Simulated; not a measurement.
**Body-centred tetragonal In: elastic constant C66 by level of theory**

No measured elastic constant is used here. C66 refers to the axes of the conventional body-centred cell. In the axes of the face-centred description, turned by 45° about c, the same shear is (C11 − C12)/2.

```csv
level (code),value (GPa),cell (Å³/atom)
LDA,2.53,26.14
PBE,2.77,27.47
PBEsol,1.47,26.14
revPBE,3.32,28.39
RPBE,3.46,28.76
r²SCAN,4.27,26.26
r²SCAN+rVV10,4.77,25.67
HSE06,10.4,26.65
```

HSE06 ran on a 14×14×14 k mesh, the other levels on 28×28×28. Hybrids on metals are sensitive to the k mesh, so HSE06's much higher value may be an artefact of the mesh and shouldn't be read as the functional's effect. HSE06: the run warned that the count of filled bands differs between k points. Values are at the level's own relaxed cell; LDA and PBEsol are at the measured cell, where they are under a tension of about 2.5 and 0.9 GPa. That is comparable to C66 itself, so their differences from the other rows shouldn't be read as the functional's effect alone. Cutoffs and k meshes differ between the levels. The program's density-functional and Hartree–Fock values are scalar-relativistic unless marked +SOC, with PAW data made under PBE.

The program is a quantum-chemistry and plane-wave code.
